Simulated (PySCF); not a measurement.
Gas-phase reaction: SiH₃ + t-C₂H₂Cl₂ + 2 H + SiHCl₂ → 2 CH₃SiHCl₂

Computed with PySCF (xtb for GFN2) and rigid-rotor harmonic-oscillator thermochemistry at 1 bar. † marks an energy on the PBE0/def2-TZVP geometry and frequencies; other levels use their own. MP2 freezes the core. Open shells (unrestricted): SiH₃ (multiplicity 2), H (multiplicity 2), SiHCl₂ (multiplicity 2); the rest are closed-shell singlets. GFN2 has no spin-polarisation term. SiHCl₂: computed as isolated molecules; such fragments, hydroxides, amides, oligomers or adducts are transient or little studied in the gas. MP2 isn't extrapolated to the basis-set limit; its ΔH°(298 K) is -1201.0 kJ in def2-SVP and -1254.3 kJ in def2-TZVPP. The harmonic model lacks anharmonicity and excited electronic states, which grow with temperature; levels with a mode under 35 cm⁻¹ are left out. Internal rotation in CH₃SiHCl₂ is treated as a harmonic vibration of one conformer, which makes the entropy rough.

ΔH° and ΔS° at 298 K: GFN2-xTB -1183 kJ, -364 J/K; MP2/def2-SVP† -1201 kJ, -374 J/K; PBE/def2-TZVP† -1185 kJ, -374 J/K; PBE0/def2-TZVP -1221 kJ, -374 J/K; LDA/def2-TZVP† -1298 kJ, -374 J/K.

Question: With the heat capacities included, give log10 K (1 bar) at 500, 1000, 1400, 1600, 2000 K from GFN2-xTB, MP2/def2-SVP†, PBE/def2-TZVP†, PBE0/def2-TZVP, LDA/def2-TZVP†.

Answer: 
```json
[
 {"T (K)": "500", "GFN2-xTB": "104.4", "MP2/def2-SVP†": "105.8", "PBE/def2-TZVP†": "104.1", "PBE0/def2-TZVP": "107.9", "LDA/def2-TZVP†": "115.9"},
 {"T (K)": "1000", "GFN2-xTB": "42.3", "MP2/def2-SVP†": "42.8", "PBE/def2-TZVP†": "41.9", "PBE0/def2-TZVP": "43.8", "LDA/def2-TZVP†": "47.8"},
 {"T (K)": "1400", "GFN2-xTB": "24.5", "MP2/def2-SVP†": "24.8", "PBE/def2-TZVP†": "24.2", "PBE0/def2-TZVP": "25.5", "LDA/def2-TZVP†": "28.4"},
 {"T (K)": "1600", "GFN2-xTB": "18.9", "MP2/def2-SVP†": "19.2", "PBE/def2-TZVP†": "18.6", "PBE0/def2-TZVP": "19.8", "LDA/def2-TZVP†": "22.3"},
 {"T (K)": "2000", "GFN2-xTB": "11.2", "MP2/def2-SVP†": "11.3", "PBE/def2-TZVP†": "10.9", "PBE0/def2-TZVP": "11.8", "LDA/def2-TZVP†": "13.8"}
]
```
